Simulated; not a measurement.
We consider pyrite RuSe2, described by PBEsol (PAW).

Numerical settings: plane-wave cutoff 520 eV, 6×6×6 k mesh, Fermi–Dirac smearing 0.01 eV, no spin polarisation, scalar-relativistic PAW data made under PBE.

Cell (measured lattice):

```
RuSe2
1.0
    5.93360     0.00000     0.00000
    0.00000     5.93360     0.00000
    0.00000     0.00000     5.93360
Ru Se
4 8
Direct
  0.00000   0.50000   0.50000
  0.50000   0.50000   0.00000
  0.50000   0.00000   0.50000
  0.00000   0.00000   0.00000
  0.38060   0.11940   0.88060
  0.61940   0.88060   0.11940
  0.11940   0.88060   0.38060
  0.88060   0.11940   0.61940
  0.88060   0.38060   0.11940
  0.11940   0.61940   0.88060
  0.61940   0.61940   0.61940
  0.38060   0.38060   0.38060
```

### Question
What does this level give for the band gap and smallest direct gap on the k points sampled?

### Answer

* **band gap**: 0.34 eV
* **smallest direct gap on the k points sampled**: 0.70 eV

Note: cell and atoms aren't relaxed at this level (largest force component 0.16 eV/Å, pressure -1.3 GPa).

Spin–orbit coupling is not included.

Computed values are for the static lattice.
